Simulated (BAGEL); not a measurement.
# BH2F (SMILES BF): a chain of runs

We compute a single-point energy (HF/6-31G*), then the energy (NEVPT2(2,2)/6-31G*), then a single-point energy (CASPT2(2,2)/6-31G*) of BH2F. 

Program for the calculation: BAGEL 1.2.2.

1 further run of the same task is left out (set aside as unsound or not needed).

## 1. Starting point

BH2F has 4 atoms, charge 0, and is taken as a singlet. SMILES: `BF`. The B1–H4 distance was set to 2.275 Å, away from the relaxed value. At this shape a bond of the SMILES string is far longer than usual.

Bond lengths: B1–F2 1.317 Å, B1–H3 1.197 Å. Angles: F2–B1–H3 117.8°.

## 2. The energy at HF/6-31G(d) (density fitting with svp-jkfit, spherical functions) (run 1)

Contents of hf.json:

```json
{ "bagel": [

{
  "title": "molecule",
  "basis": "6-31gs.json",
  "df_basis": "svp-jkfit",
  "angstrom": false,
  "geometry": [
    { "atom": "B", "xyz": [ -0.15618964, -1.52741838,  1.29361391 ] },
    { "atom": "F", "xyz": [  1.90077724, -2.08054122,  2.57995048 ] },
    { "atom": "H", "xyz": [ -2.01794782, -2.74648071,  1.70368448 ] },
    { "atom": "H", "xyz": [  0.06462863,  1.68110036, -1.56015789 ] }
  ]
},
{
  "title": "hf"
},
{
  "title": "print",
  "file": "orbitals.molden",
  "orbitals": true
}

]}
```

The basis set 6-31G* is read from a file made from the Basis Set Exchange's data (not shown).

On the command line:

```console
BAGEL_NUM_THREADS=1 BAGEL hf.json > hf.out
```

Standard output:

```text
* using 1 threads per process

  ===============================================================
  ===============================================================

  *** Geometry ***

  { "atom" : "B", "xyz" : [     -0.156190,     -1.527418,      1.293614 ] },
  { "atom" : "F", "xyz" : [      1.900777,     -2.080541,      2.579950 ] },
  { "atom" : "H", "xyz" : [     -2.017948,     -2.746481,      1.703684 ] },
  { "atom" : "H", "xyz" : [      0.064629,      1.681100,     -1.560158 ] },

  Number of auxiliary basis functions:      188

  Since a DF basis is specified, we compute 2- and 3-index integrals:
    o Being stored without compression. Storage requirement is 0.002 GB

  Number of basis functions:       32
  Number of electrons      :       16

    * METHOD: MOLECULE                             0.03

  *** RHF ***

  === Nuclear Repulsion ===
    25.3668232115

      * DIIS with orbital gradients will be used.

  === RHF iteration (6-31gs.json) ===
      0       -125.06354265          0.03684332           0.00
      1       -125.13020768          0.02420519           0.00
      2       -125.16688633          0.00280024           0.00
      3       -125.16794606          0.00043937           0.00
      4       -125.16797884          0.00012272           0.00
      5       -125.16798126          0.00002593           0.00
      6       -125.16798138          0.00000571           0.00
      7       -125.16798138          0.00000114           0.00
      8       -125.16798138          0.00000037           0.00
      9       -125.16798138          0.00000009           0.00
     10       -125.16798138          0.00000002           0.00
     11       -125.16798138          0.00000000           0.00
    * SCF iteration converged.

    * Permanent dipole moment:
           (    0.331678,     0.550804,    -0.378528) a.u.

    * METHOD: HF                                   0.07

    * METHOD: PRINT                                0.00

  ===============================================================
```

It took 0.25 s on 1 thread of Arm Neoverse V1, shared host.

## 3. A single-point energy at NEVPT2(2,2)/6-31G(d) (density fitting with svp-jkfit, spherical functions) (run 2)

Contents of job.json:

```json
{ "bagel": [

{
  "title": "molecule",
  "basis": "6-31gs.json",
  "df_basis": "svp-jkfit",
  "angstrom": false,
  "geometry": [
    { "atom": "B", "xyz": [    -0.15618964,    -1.52741838,     1.29361391 ] },
    { "atom": "F", "xyz": [     1.90077724,    -2.08054122,     2.57995048 ] },
    { "atom": "H", "xyz": [    -2.01794782,    -2.74648071,     1.70368448 ] },
    { "atom": "H", "xyz": [     0.06462863,     1.68110036,    -1.56015789 ] }
  ]
},

{ "title": "hf" },

{ "title": "nevpt2", "nstate": 1, "nact": 2, "nclosed": 7, "active": [8, 9], "maxiter": 200, "natocc": true, "ncore": 2 },

{ "title": "print", "file": "orbitals.molden", "orbitals": true }

]}
```

The basis set 6-31G* is read from a file made from the Basis Set Exchange's data (not shown).

On the command line:

```console
BAGEL_NUM_THREADS=1 BAGEL job.json > job.out
```

Standard output:

```text
* using 1 threads per process

  ===============================================================
  ===============================================================

  *** Geometry ***

  { "atom" : "B", "xyz" : [     -0.156190,     -1.527418,      1.293614 ] },
  { "atom" : "F", "xyz" : [      1.900777,     -2.080541,      2.579950 ] },
  { "atom" : "H", "xyz" : [     -2.017948,     -2.746481,      1.703684 ] },
  { "atom" : "H", "xyz" : [      0.064629,      1.681100,     -1.560158 ] },

  Number of auxiliary basis functions:      188

  Since a DF basis is specified, we compute 2- and 3-index integrals:
    o Being stored without compression. Storage requirement is 0.002 GB

  Number of basis functions:       32
  Number of electrons      :       16

    * METHOD: MOLECULE                             0.03

  *** RHF ***

  === Nuclear Repulsion ===
    25.3668232115

      * DIIS with orbital gradients will be used.

  === RHF iteration (6-31gs.json) ===
      0       -125.06354265          0.03684332           0.00
      1       -125.13020768          0.02420519           0.00
      2       -125.16688633          0.00280024           0.00
      3       -125.16794606          0.00043937           0.00
      4       -125.16797884          0.00012272           0.00
      5       -125.16798126          0.00002593           0.00
      6       -125.16798138          0.00000571           0.00
      7       -125.16798138          0.00000114           0.00
      8       -125.16798138          0.00000037           0.00
      9       -125.16798138          0.00000009           0.00
     10       -125.16798138          0.00000002           0.00
     11       -125.16798138          0.00000000           0.00
    * SCF iteration converged.

    * Permanent dipole moment:
           (    0.331678,     0.550804,    -0.378528) a.u.

    * METHOD: HF                                   0.07

    * freezing 2 orbitals
  ---------------------------
      CASSCF calculation
  ---------------------------

    ==== Active orbitals : =====
         Orbital 8
         Orbital 9
    ============================

    * nstate   :      1
    * nclosed  :      7
    * nact     :      2
    * nvirt    :     23
  === CASSCF iteration (6-31gs.json) ===

    * Using the second-order algorithm

      0  0      -125.20533555     8.91e-03      0.00

      1  0      -125.21975874     1.55e-03      0.02

      2  0      -125.22013834     4.57e-04      0.02

      3  0      -125.22015006     1.04e-04      0.02

      4  0      -125.22015058     2.28e-05      0.02

      5  0      -125.22015060     4.95e-06      0.02

      6  0      -125.22015060     1.07e-06      0.02

      7  0      -125.22015060     2.31e-07      0.02

      8  0      -125.22015060     4.99e-08      0.02

      9  0      -125.22015060     1.08e-08      0.01

     10  0      -125.22015060     2.35e-09      0.01

    * Second-order optimization converged. *

     guess   0:   closed 1.                   open ..

  === FCI iteration ===

      0  0      -125.16350363     8.07e-02      0.00
      1  0      -125.21836434     1.32e-02      0.00
      2  0 *    -125.22015060     4.61e-16      0.00

     * ci vector, state   0, <S^2> = 0.0000
       2.     0.9430419190
       .2    -0.3326739229

  === DF-NEVPT2 calculation ===

    * 3-index integral transformation done
    * assembly done

      NEVPT2 correlation energy:   -0.2279192499      0.01

          (+0)     -0.2028380047
          (+0)'    -0.0036475302
          (+1)     -0.0090943149
          (+1)'    -0.0000000000
          (+2)     -0.0002270632
          (-1)     -0.0112025879
          (-1)'     0.0000000000
          (-2)     -0.0009097490

      NEVPT2 total energy:       -125.4480698544

    * METHOD: NEVPT2                               0.20

    * METHOD: PRINT                                0.00

  ===============================================================
```

It took 0.45 s on 1 thread of Arm Neoverse V1, shared host.

## 4. A single-point energy at CASPT2(2,2)/6-31G(d) (density fitting with svp-jkfit, spherical functions) (run 3)

Contents of calc.json:

```json
{ "bagel" : [

{
  "title" : "molecule",
  "basis" : "6-31gs.json",
  "df_basis" : "svp-jkfit",
  "geometry" : [
    { "atom" : "B", "xyz" : [ -0.15618964, -1.52741838,  1.29361391 ] },
    { "atom" : "F", "xyz" : [  1.90077724, -2.08054122,  2.57995048 ] },
    { "atom" : "H", "xyz" : [ -2.01794782, -2.74648071,  1.70368448 ] },
    { "atom" : "H", "xyz" : [  0.06462863,  1.68110036, -1.56015789 ] }
  ]
},
{ "title" : "hf" },
{ "title" : "casscf", "nstate" : 1, "nact" : 2, "nclosed" : 7, "active" : [8, 9], "maxiter" : 200, "natocc" : true },
{ "title" : "print", "file" : "orbitals.molden", "orbitals" : true },
{ "title" : "smith", "method" : "caspt2", "ms" : true, "xms" : true, "sssr" : true, "shift" : 0.2, "shift_imag" : true, "ncore" : 2 }

]}
```

The basis set 6-31G* is read from a file made from the Basis Set Exchange's data (not shown).

On the command line:

```console
BAGEL_NUM_THREADS=1 BAGEL calc.json > calc.out
```

Standard output:

```text
* using 1 threads per process

  ===============================================================
  ===============================================================

  *** Geometry ***

  { "atom" : "B", "xyz" : [     -0.156190,     -1.527418,      1.293614 ] },
  { "atom" : "F", "xyz" : [      1.900777,     -2.080541,      2.579950 ] },
  { "atom" : "H", "xyz" : [     -2.017948,     -2.746481,      1.703684 ] },
  { "atom" : "H", "xyz" : [      0.064629,      1.681100,     -1.560158 ] },

  Number of auxiliary basis functions:      188

  Since a DF basis is specified, we compute 2- and 3-index integrals:
    o Being stored without compression. Storage requirement is 0.002 GB

  Number of basis functions:       32
  Number of electrons      :       16

    * METHOD: MOLECULE                             0.03

  *** RHF ***

  === Nuclear Repulsion ===
    25.3668232115

      * DIIS with orbital gradients will be used.

  === RHF iteration (6-31gs.json) ===
      0       -125.06354265          0.03684332           0.00
      1       -125.13020768          0.02420519           0.00
      2       -125.16688633          0.00280024           0.00
      3       -125.16794606          0.00043937           0.00
      4       -125.16797884          0.00012272           0.00
      5       -125.16798126          0.00002593           0.00
      6       -125.16798138          0.00000571           0.00
      7       -125.16798138          0.00000114           0.00
      8       -125.16798138          0.00000037           0.00
      9       -125.16798138          0.00000009           0.00
     10       -125.16798138          0.00000002           0.00
     11       -125.16798138          0.00000000           0.00
    * SCF iteration converged.

    * Permanent dipole moment:
           (    0.331678,     0.550804,    -0.378528) a.u.

    * METHOD: HF                                   0.08

  ---------------------------
      CASSCF calculation
  ---------------------------

    ==== Active orbitals : =====
         Orbital 8
         Orbital 9
    ============================

    * nstate   :      1
    * nclosed  :      7
    * nact     :      2
    * nvirt    :     23
  === CASSCF iteration (6-31gs.json) ===

    * Using the second-order algorithm

      0  0      -125.20533555     8.91e-03      0.00

      1  0      -125.21975874     1.55e-03      0.02

      2  0      -125.22013834     4.57e-04      0.02

      3  0      -125.22015006     1.04e-04      0.02

      4  0      -125.22015058     2.28e-05      0.02

      5  0      -125.22015060     4.95e-06      0.02

      6  0      -125.22015060     1.07e-06      0.02

      7  0      -125.22015060     2.31e-07      0.02

      8  0      -125.22015060     4.99e-08      0.02

      9  0      -125.22015060     1.08e-08      0.01

     10  0      -125.22015060     2.35e-09      0.01

    * Second-order optimization converged. *

     guess   0:   closed 1.                   open ..

  === FCI iteration ===

      0  0      -125.16350363     8.07e-02      0.00
      1  0      -125.21836434     1.32e-02      0.00
      2  0 *    -125.22015060     4.61e-16      0.00

     * ci vector, state   0, <S^2> = 0.0000
       2.     0.9430419190
       .2    -0.3326739229

    * METHOD: CASSCF                               0.19

    * METHOD: PRINT                                0.00

  === SMITH program ===

    * freezing 2 orbitals

    * Approximate memory requirement for SMITH calulation per MPI process:
      o Storage requirement for T-amplitude, lambda, and residual is 0.00 GB
      o Storage requirement for MO integrals is 0.00 GB
    * Calculating and saving rdm4f

    * Zeroth order energy : state  0       -0.5650654481

    * CASPT2 iteration is performed using orthogonal basis

      -------------------------------------------  CASPT2 iteration  ---------------------------------------------------
       #      aibj      arbs      arbi      airj      risj      airs      arst      rist         Etot      error   time
      ------------------------------------------------------------------------------------------------------------------

       0  -0.20259  -0.00118  -0.01167  -0.00982  -0.00035  -0.00352  -0.00000  -0.00000   -0.2291346  0.0010406   0.01
       1  -0.20261  -0.00119  -0.01168  -0.00986  -0.00036  -0.00355   0.00000  -0.00000   -0.2292526  0.0001276   0.01
       2  -0.20261  -0.00119  -0.01168  -0.00986  -0.00036  -0.00355  -0.00000  -0.00000   -0.2292542  0.0000183   0.01
       3  -0.20261  -0.00119  -0.01168  -0.00986  -0.00036  -0.00355  -0.00000  -0.00000   -0.2292543  0.0000027   0.01
       4  -0.20261  -0.00119  -0.01168  -0.00986  -0.00036  -0.00355   0.00000  -0.00000   -0.2292543  0.0000003   0.01

      ------------------------------------------------------------------------------------------------------------------

    * CASPT2 energy : state  0     -125.4501792533
        w/o shift correction       -125.4494048753
        reference weight              0.9428891137

    * METHOD: SMITH                                0.07

  ===============================================================
```

Wall time 0.53 s (1 thread of Arm Neoverse V1, shared host).

## 5. Summary of results

```
                               quantity          value
         run 1, HF/6-31G*: total energy  -125.16798 Eh
        run 1, HF/6-31G*: dipole moment         1.90 D
          run 1, HF/6-31G*: HOMO energy       -9.54 eV
          run 1, HF/6-31G*: LUMO energy        1.99 eV
        run 1, HF/6-31G*: HOMO–LUMO gap       11.53 eV
run 2, NEVPT2(2,2)/6-31G*: total energy  -125.44807 Eh
run 3, CASPT2(2,2)/6-31G*: total energy  -125.45018 Eh
```
